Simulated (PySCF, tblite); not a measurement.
Compound: CHF₃O.
Bonds: O1–C2, C2–F3, C2–F4, C2–F5. Hydrogens: H6 on O1.

Computed geometry: GFN2-xTB, gas phase.

(1) Give the optimised bond lengths and angles.

Results:

(1) 
| bond | length (pm) | order |
| --- | --- | --- |
| O1–C2 | 131.9 | single |
| C2–F3, C2–F4 | 134.6 | single |
| C2–F5 | 132.0 | single |
| O1–H6 | 96.7 | single |

Bonds in one row agree within 1 pm and their mean is given. Orders are formal, as drawn. A selection of angles:
| angle | degrees |
| --- | --- |
| C2–O1–H6 | 112.2 |
| O1–C2–F3 | 113.0 |
| O1–C2–F5 | 110.4 |
| F3–C2–F4 | 105.1 |
| F3–C2–F5 | 107.5 |

Torsions: H6–O1–C2–F3 -60° (synclinal).

The 3 C–F bonds span 1.320 Å (C2–F5, drawn single) to 1.346 Å (C2–F4, drawn single), a spread of 0.026 Å.

Point group: Cs (tolerance 0.08 Å). Its GFN2-xTB frequencies are all real (lowest 248 cm⁻¹).

Time and hardware: one of the runs behind this, the B3LYP/pcJ-1 indirect spin-spin coupling run (6 atoms in its input), needed 12 s (wall time) on one thread (processor not recorded).
